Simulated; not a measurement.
Reaction: H4BNO2 (aminoboronic acid, SMILES NB(O)O) → H2BO2 (SMILES O[B]O, doublet) + NH2 (SMILES [NH2], doublet) (the B-N bond breaks)
Each species at its own B3LYP-D3(BJ)/def2-TZVP minimum, one conformer.

Quantity: bond dissociation energy (enthalpy at 298 K, B3LYP-D3(BJ) rigid-rotor harmonic-oscillator terms), in kcal/mol. Radicals and triplets start from unrestricted determinants; spin-orbit coupling is neglected. CBS(X,Y): correlation extrapolated as X^-3, Hartree-Fock from the larger set. A bracket is a step between two methods taken in the basis named. Functionals run without relativity, which enters their misses. Double hybrids freeze cores in their MP2 part. 'core' is core correlation in cc-pwCVTZ, 'X2C' scalar relativity in cc-pVTZ-DK, both at CCSD(T).

CCSD(T)/CBS(cc-pVTZ,cc-pVQZ) + [CCSDT(Q) - CCSD(T)]/cc-pVDZ + core + X2C gives 132.6 kcal/mol.

Question: What does PBE/def2-TZVPD give here, and how do the other levels compare?

Answer: PBE gives 126.0 kcal/mol, 6.6 kcal/mol below it. Differences of the others: PBE0/def2-TZVPD -5.7; wB97M-V/def2-TZVPD 0.7; B2PLYP/def2-TZVPD -4.4; CCSD(T)/CBS(cc-pVTZ,cc-pVQZ) + core + X2C 0.1 kcal/mol. Nearer than PBE: PBE0/def2-TZVPD, wB97M-V/def2-TZVPD, B2PLYP/def2-TZVPD, CCSD(T)/CBS(cc-pVTZ,cc-pVQZ) + core + X2C.
